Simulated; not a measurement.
Input file:

```yaml
crystal:
  periodic: [false, false, false]
  atoms:
    - {symbol: Si, position_ang: [0.000000, 0.028764, 0.511008]}
    - {symbol: B, position_ang: [0.000000, -0.129527, -1.361590]}
    - {symbol: H, position_ang: [0.000000, 1.263163, 1.346633]}
    - {symbol: H, position_ang: [0.000000, -1.163262, 1.392206]}
    - {symbol: H, position_ang: [0.000000, 0.487893, -2.373513]}
basis:
  gaussian: {orbitals: def2-mTZVP}
correlation: {method: fic_mrcisd_q, electrons: outside_noble_gas, active_space: {window: {electrons: 6, orbitals: 2}}}
```

```sh
$ dft run in.yaml --threads 1 --pin off --events-out ev --progress --plain --max-ram 2393MiB
```

(1) How does this run end?

Answers

(1) Stopped by an error. The input was made wrong on purpose (impossible active window), so the run isn't a sound calculation of what was asked.
```
466 factors; integrals over basis functions are off by at most 1.4e-3 eV
mean field evaluation 1: about -8576.5142 eV, gradient 1.3e1 eV
mean field evaluation 2: about -8576.5153 eV, gradient 1.3e1 eV
mean field evaluation 4: about -8577.6026 eV, gradient 1.5e0 eV
mean field evaluation 8: about -8577.6211 eV, gradient 4.2e-4 eV
mean field evaluation 16: about -8577.4790 eV, gradient 3.9e0 eV
mean field -8577.62107918 eV, -315.2217605395 hartree, gradient 1.0e-6 eV, S^2 0.000000; 1 other end points of the search recorded, 0 dependent functions left out; unrestricted orbitals would lower it
reference -8577.62107918 eV, -315.2217605395 hartree; 11, 11 occupied and 39, 39 virtual orbitals, 466 factors
Error: 6 electrons in 2 orbitals form no window around the highest filled level of the reference
```

The run behind this (5 atoms in its input) lasted 0.33 s of wall time on one thread of Arm Neoverse V1. The host was shared with other jobs. The program was a development build.
